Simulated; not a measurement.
# HfRu: from a trial structure to a relaxed crystal

Computed with DFT PBE, scalar-relativistic, plane waves, PAW. Cutoff 420 eV, Γ-centred k mesh, Gaussian smearing, no spin polarisation in the final step.

HfRu was placed on the CoSn structure type (P6/mmm, No. 191), with Hf in place of Co, Ru in place of Sn, at a guessed volume.

```xyz
6
Lattice="5.2027 0.0000 0.0000 -2.6014 4.5057 0.0000 0.0000 0.0000 4.1977" Properties=species:S:1:pos:R:3 pbc="T T T"
Hf    2.6014    0.0000    0.0000
Hf    1.3007    2.2529    0.0000
Hf   -1.3007    2.2529    0.0000
Ru    0.0000    0.0000    0.0000
Ru    0.0000    3.0038    2.0988
Ru    2.6014    1.5019    2.0988
```

Steps on the 6×6×4 mesh (6 atoms). 9 of 10 steps are shown, and the free energy counts from the last. Trial steps that were taken back and renewals of the plane-wave basis can be among the rows.

| step | ΔF (meV/atom) | V (Å³/atom) | P (GPa) |
| --- | --- | --- | --- |
| 1 | 662.5 | 16.40 | 47.27 |
| 2 | 216.7 | 18.57 | 17.87 |
| 3 | 65.4 | 20.21 | 4.29 |
| 4 | 20.8 | 21.09 | -1.58 |
| 5 | 18.4 | 20.75 | 0.66 |
| 6 | 18.2 | 20.84 | 0.01 |
| 7 | 2.7 | 20.84 | 1.36 |
| 8 | 0.2 | 21.05 | 0.30 |
| 10 | 0.0 | 21.12 | -0.02 |

A final relaxation ran on a 6×6×10 mesh. The relaxed crystal, P6/mmm (No. 191):

```
Hf Ru
1.0
     6.01546    0.00000    0.00000
    -3.00773    5.20954    0.00000
     0.00000    0.00000    4.03897
Hf Ru
3 3
Cartesian
  3.0077 0.0000 0.0000
  1.5039 2.6048 0.0000
  -1.5039 2.6048 0.0000
  0.0000 0.0000 0.0000
  0.0000 3.4730 2.0195
  3.0077 1.7365 2.0195
```

For HfRu, the volume per atom is 21.10 Å³ and the density is 11.00 g/cm³. The energy over the elements is 0.55 eV/atom and the gap on the 6×6×10 mesh is 0 eV (a metal).

Formation energies are uncorrected and refer to the elements' standard structures at the same level.

The final run used a 6×6×10 mesh on its 6-atom cell and 0.10 eV smearing. For metals, differences of a few meV/atom aren't resolved. Spin–orbit coupling is left out.

Symmetry constrained the relaxation, so the result can be a saddle point.

Cost: 3 runs of about 4.1 core-minutes in all, on Intel Xeon Platinum 8488C (Sapphire Rapids) (shared hosts).